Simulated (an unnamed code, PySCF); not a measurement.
Molecule: CH2BCl2 (charge 0, doublet). It need not be the lowest isomer of its formula. 
Structure (B3LYP-D3(BJ)/def2-TZVP (unnamed code) minimum search):
```xyz
6

C     -1.8440    -0.3678    -0.0462
B     -0.3600    -0.0718    -0.0090
Cl     0.8060    -1.3630     0.2728
Cl     0.2339     1.5705    -0.2467
H     -2.2345    -1.3681     0.0969
H     -2.5808     0.4076    -0.2176
```
Charge 0, spin multiplicity 2.


Wanted: enthalpy of formation at 298 K (from the atomisation energy, B3LYP-D3(BJ)/def2-TZVP harmonic zero-point and thermal terms from PySCF, and the atoms' enthalpies of formation in the G2/97 table, which holds older values for B and Si; no spin-orbit terms, and no core term in the frozen-core levels), in eV. Cores are frozen in the correlated levels unless marked. Open shells are spin-unrestricted. Spin-orbit coupling is left out. No relativistic terms. The coupled-cluster limit lacks core correlation, which all-electron functionals hold. CBS marks a two-point X^-3 extrapolation of the correlation energy; Hartree-Fock from the larger set. The bracket is a focal-point correction in the basis named.

```json
[
 {"level": "HF/6-31G", "program": "unnamed code", "enthalpy of formation at 298 K (eV)": "5.02", "minus last row": "6.42"},
 {"level": "HF/aug-cc-pV(D+d)Z", "program": "unnamed code", "enthalpy of formation at 298 K (eV)": "3.72", "minus last row": "5.12"},
 {"level": "B97M-V/def2-TZVPD", "program": "unnamed code", "enthalpy of formation at 298 K (eV)": "-1.92", "minus last row": "-0.52"},
 {"level": "PBE0/def2-SVP", "program": "unnamed code", "enthalpy of formation at 298 K (eV)": "-2.13", "minus last row": "-0.73"},
 {"level": "PBE0-D3(BJ)/def2-TZVPD", "program": "unnamed code + dftd3", "enthalpy of formation at 298 K (eV)": "-1.94", "minus last row": "-0.54"},
 {"level": "PBE0-D4/def2-TZVPD", "program": "unnamed code + dftd4", "enthalpy of formation at 298 K (eV)": "-1.94", "minus last row": "-0.54"},
 {"level": "BHLYP-D3(BJ)/def2-TZVPD", "program": "unnamed code + dftd3", "enthalpy of formation at 298 K (eV)": "-0.99", "minus last row": "0.41"},
 {"level": "HSE06-D3(BJ)/def2-TZVPD", "program": "unnamed code + dftd3", "enthalpy of formation at 298 K (eV)": "-1.94", "minus last row": "-0.54"},
 {"level": "B2GP-PLYP-D4/def2-TZVPD", "program": "unnamed code + dftd4", "enthalpy of formation at 298 K (eV)": "-1.31", "minus last row": "0.09"},
 {"level": "RPA@PBE/cc-pV(Q+d)Z", "program": "unnamed code", "enthalpy of formation at 298 K (eV)": "0.32", "minus last row": "1.72"},
 {"level": "CCSD(T)/aug-cc-pV(T+d)Z", "program": "unnamed code", "enthalpy of formation at 298 K (eV)": "-0.89", "minus last row": "0.51"},
 {"level": "CCSD(T) with core electrons (1s frozen past Ne)/cc-pwCVTZ", "program": "unnamed code", "enthalpy of formation at 298 K (eV)": "-0.93", "minus last row": "0.47"},
 {"level": "RI-MP2/CBS(cc-pV(T+d)Z,cc-pV(Q+d)Z)+[CCSD(T)-MP2]/cc-pV(D+d)Z", "program": "unnamed code", "enthalpy of formation at 298 K (eV)": "-1.41", "minus last row": "-0.01"},
 {"level": "RI-MP2/CBS(cc-pV(T+d)Z,cc-pV(Q+d)Z)+[CCSD(T)-MP2]/cc-pV(Q+d)Z", "program": "unnamed code", "enthalpy of formation at 298 K (eV)": "-1.38", "minus last row": "0.02"},
 {"level": "CCSD(T)/CBS(aug-cc-pV(T+d)Z,aug-cc-pV(Q+d)Z)", "program": "unnamed code", "enthalpy of formation at 298 K (eV)": "-1.40", "minus last row": "0.00"}
]
```
